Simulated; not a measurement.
System: hcp Hf. Method: HSE06 (plane waves, PAW).

Both geometries come from r²SCAN and were not relaxed again under HSE06. An unreconstructed slab of the (0001) face, only four layers thick, has 4 atoms, two equal faces of 8.858 Å² each and an energy of -62884.1442 eV. A bulk cell of 2 atoms with the same orientation and in-plane k mesh has -31443.1726 eV. Energies are extrapolated to zero smearing.

Numerical settings: plane-wave cutoff 500 eV, 12×12×1 k mesh (along the axes of the cell as run), Fermi–Dirac smearing 0.1 eV, scalar-relativistic PAW data made under PBE.

Worked out: γ = (E_slab − N E_bulk per atom)/2A = [-62884.1442 − 4 × (-31443.1726/2)]/(2 × 8.858) = 0.1242 eV/Å². With 16.022 J/m² per eV/Å² this is 1.99 J/m², or 1.10 eV per surface cell and face.

Note: exact exchange on metals is sensitive to the k mesh and can open a false gap; the run warned that the count of filled bands differs between k points; the run warned that its SCF threshold was loose for the stress; the run warned of electron density left in the vacuum; the run warned that its exchange threshold was loose for the stress.
